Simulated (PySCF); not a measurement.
Input file for PySCF: U-HF/6-31G* on H2, a point of a bond scan (R = 1.711 Å).

```python
from pyscf import gto, scf, dft, mp
from pyscf.data.elements import chemcore

mol = gto.M(
    atom='''
    H    -0.00000000   -0.00000000   -0.37197904
    H     0.00000000    0.00000000    1.33912454
    ''',
    basis='6-31g*',
    cart=True,
    charge=0, spin=0, verbose=3, max_memory=1800)
mf = scf.UHF(mol)
mf.conv_tol = 1e-8
mf.max_cycle = 100
mf.init_guess_breaksym = True
mf.kernel()
if not mf.converged:
    mf = mf.newton().run(mf.mo_coeff, mf.mo_occ)
for _ in range(4):
    mo, _, stable, _ = mf.stability(return_status=True)
    if stable:
        break
    mf.kernel(mf.make_rdm1(mo, mf.mo_occ))
```

Question: What total energy does the run end on?

Answer: -1.0077 hartree. Its determinant has ⟨S²⟩ = 0.78, a mixture of spin states.
